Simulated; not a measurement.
HgI2 (P4₂/nmc, No. 137): smallest direct gap on the k points sampled by level of theory

No measured value is used here.

| level (code) | value (eV) | cell (Å³/atom) |
|---|---|---|
| LDA | 0.90 | 37.20 |
| PBE | 1.20 | 39.34 |
| PBEsol | 1.07 | 39.96 |
| r²SCAN | 1.57 | 42.90 |
| dielectric-dependent PBEsol hybrid | 2.11 | 39.34 |
| HSE06 | 2.12 | 39.34 |
| HSE06+SOC | 1.77 | 39.34 |
| PBE0 | 2.77 | 39.34 |
| r²SCAN0 | 2.98 | 39.34 |

Computed values are for a static lattice. Levels without +SOC have no spin–orbit coupling; where heavier elements are present it shifts gaps, mostly down, and can invert bands.  Values are at a fixed cell, not relaxed at this level and not confirmed as the measured one; LDA at the level's own equilibrium cell; PBEsol at the level's own relaxed cell; r²SCAN at the level's own equilibrium cell. Cutoffs and k meshes differ between the levels. The program's density-functional and Hartree–Fock values are scalar-relativistic unless marked +SOC, with PAW data made under PBE.

The program is a quantum-chemistry and plane-wave code.
